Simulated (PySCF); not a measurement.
**One shape, several levels: [NH2]− (SMILES [NH2-])**

Aim: a comparison of 3 runs (B2PLYP/6-31G, B3LYP/6-31G, BCCD(T)/6-31G) of [NH2]−. Input form: a Python script.

The results are computed with PySCF 2.14.0.

### Step 1. Starting point

[NH2]−: 3 atoms, total charge -1, spin state singlet. SMILES: `[NH2-]`. The N1–H3 distance was set to 1.541 Å, away from the relaxed value. At this shape a bond of the SMILES string is far longer than usual.

Bond lengths: N1–H2 1.027 Å. A long bond or contact: N1–H3 1.541 Å.

### Step 2. The energy at B2PLYP/6-31G (run 1)

The input, job.py:

```python
from pyscf import gto, dft, mp

mol = gto.M(
    atom=[
    ('N', (0.747142, -0.005404, 0.415395)),
    ('H', (0.530442, 0.998796, 0.402695)),
    ('H', (-0.467700, -0.598200, -0.324700)),
],
    charge=-1,
    spin=0,
    max_memory=1860,
    verbose=3,
    basis='6-31g',
)

mf = dft.RKS(mol)
mf.xc = '0.53*HF + 0.47*B88, 0.73*LYP'
mf.grids.level = 5
mf.conv_tol = 1e-10
mf.kernel()
if not mf.converged:
    mf = mf.newton().run(mf.mo_coeff, mf.mo_occ)

pt = mp.MP2(mf, frozen=1).run()
e_final = mf.e_tot + 0.27 * pt.e_corr
print('PT2 part  %.8f' % (0.27 * pt.e_corr))
print('E(%s) = %.9f' % ('B2PLYP', e_final))
```

Launch:

```
$ OMP_NUM_THREADS=1 python job.py
```

Output:

```text
converged SCF energy = -55.6392814588338
E(RMP2) = -55.7965745908152  E_corr = -0.157293131981409
E(SCS-RMP2) = -55.800584269196  E_corr = -0.161302810362147
PT2 part  -0.04246915
E(B2PLYP) = -55.681750604
```

Run time: 1.4 s. Hardware: 1 thread of Arm Neoverse V1, shared host; peak memory 0.16 GiB.

### Step 3. A single-point energy at B3LYP/6-31G (run 2)

The input, mol.xyz:

```xyz
3

N      0.747142    -0.005404     0.415395
H      0.530442     0.998796     0.402695
H     -0.467700    -0.598200    -0.324700
```

The input, job.py:

```python
from pyscf import gto, dft

mol = gto.M(
    atom='mol.xyz',
    max_memory=1860,
    verbose=3,
    charge=-1,
    basis='6-31g',
)

ks = dft.RKS(mol)
ks.xc = 'b3lyp'
ks.grids.level = 5
ks.conv_tol = 1e-10
ks.kernel()
if not ks.converged:
    ks = ks.newton().run(ks.mo_coeff, ks.mo_occ)

etot = ks.e_tot
print(f'total energy: {etot:.8f} hartree')
```

Launch:

```
$ OMP_NUM_THREADS=1 python job.py
```

Output:

```text
converged SCF energy = -55.7714062943991
total energy: -55.77140629 hartree
```

Wall time 1.5 s (1 thread of Arm Neoverse V1, shared host); peak memory 0.15 GiB.

### Step 4. A single-point energy at BCCD(T)/6-31G (run 3)

The input, run.py:

```python
from pyscf import gto, cc
from pyscf.cc.bccd import bccd_kernel_

system = gto.M(
    atom=[
    ('N', (0.747142, -0.005404, 0.415395)),
    ('H', (0.530442, 0.998796, 0.402695)),
    ('H', (-0.467700, -0.598200, -0.324700)),
],
    basis='6-31g',
    charge=-1,
    spin=0,
    max_memory=1860,
    verbose=3,
)

mf = system.RHF()
mf.conv_tol = 1e-10
mf.kernel()
if not mf.converged:
    mf = mf.newton().run(mf.mo_coeff, mf.mo_occ)

mycc = cc.CCSD(mf, frozen=1).run()
mycc = bccd_kernel_(mycc, diis=True)
e_t = mycc.ccsd_t()
e_final = mycc.e_tot + e_t
print('Final energy', e_final)
```

Launch:

```
$ OMP_NUM_THREADS=1 python run.py
```

Output:

```text
converged SCF energy = -55.3955040912335
E(CCSD) = -55.53284696685792  E_corr = -0.137342875624409
BCCD loop starts.

[... 21 lines left out ...]
CCSD converged
[... 25 lines left out ...]
CCSD converged
[... 23 lines left out ...]
CCSD converged
[... 3 lines left out ...]
******** <class 'pyscf.cc.ccsd.CCSD'> ********
CC2 = 0
CCSD nocc = 4, nmo = 12
frozen orbitals 1
max_cycle = 50
direct = 0
conv_tol = 1e-07
conv_tol_normt = 1e-05
diis_space = 6
diis_start_cycle = 0
diis_start_energy_diff = 1e+09
Init E_corr(CCSD) = -0.141112199660497
cycle = 1  E_corr(CCSD) = -0.141109166025437  dE = 3.03363506e-06  norm(t1,t2) = 6.60932e-05
cycle = 2  E_corr(CCSD) = -0.141110981218829  dE = -1.81519339e-06  norm(t1,t2) = 9.98094e-06
cycle = 3  E_corr(CCSD) = -0.141110587983885  dE = 3.93234944e-07  norm(t1,t2) = 2.4355e-06
cycle = 4  E_corr(CCSD) = -0.14111066309611  dE = -7.51122245e-08  norm(t1,t2) = 1.00696e-06
CCSD converged
E(CCSD) = -55.53239678380096  E_corr = -0.1411106630961097
BCC iter:    3  E:     -55.532396783801  dE:   -8.794e-07  |t1|:    1.263e-06
CCSD(T) correction = -0.00398416137406711
Final energy -55.536380945175026
```

Run time: 1.2 s. Hardware: 1 thread of Arm Neoverse V1, shared host; peak memory 0.12 GiB.

### Step 5. Overview of the runs

| run | level | frozen core orbitals | integration grid | energy (Eh) | HOMO energy (eV) | LUMO energy (eV) | HOMO–LUMO gap (eV) | wall time |
| --- | --- | --- | --- | --- | --- | --- | --- | --- |
| 1 | B2PLYP/6-31G | 1 | 5 | -55.681751 | 1.60 | 9.72 | 8.13 | 1.4 s |
| 2 | B3LYP/6-31G | – | 5 | -55.771406 | 3.68 | 7.95 | 4.27 | 1.5 s |
| 3 | BCCD(T)/6-31G | 1 | – | -55.536381 | – | – | – | 1.2 s |

### Step 6. Outcome

```
                                         quantity         value
                              run 3: total energy  -55.53638 Eh
run 3: correlation energy (1 core orbital frozen)    -140.9 mEh
                            run 3: (T) correction     -3.98 mEh
```

**Reading.** Totals of different functionals can't be ranked against each other. In runs 1, 2 the HOMO lies above zero, so the outermost electron may be held by the basis alone. All runs together took 4.2 s, the longest 1.5 s.
